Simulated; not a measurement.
Starting geometry of a relaxation: CH2F2, start shape: square pyramidal with the centre at the apex.

```xyz
5

C     -0.0481    -0.0481     0.4144
F      1.1831    -0.0481    -0.1597
F     -0.0481     1.1831    -0.1597
H     -1.0387    -0.0481    -0.0475
H     -0.0481    -1.0387    -0.0475
```
Charge 0, spin multiplicity 1.

Calculation: PBE/def2-TZVP, restricted.

After 11 energy evaluations the energy has fallen by 227.2 kcal/mol and the intended bonds are there, in a shape that is tetrahedral. The end point (C2v): minimum.

Final geometry:
```xyz
5

C     -0.0550    -0.0546     0.0036
F      1.1578    -0.1830    -0.6217
F     -0.1363     1.1974     0.5551
H     -0.8521    -0.1597    -0.7498
H     -0.1143    -0.8000     0.8128
```

Bonds are judged by distance (1.2 times the sum of covalent radii, 1.32 for bridging hydrogen, 1.5 where pieces are held stiffly; atoms across a flat four-ring of two O, N, S or halogen bridges, and doubly bridged s-block atoms, are not joined).
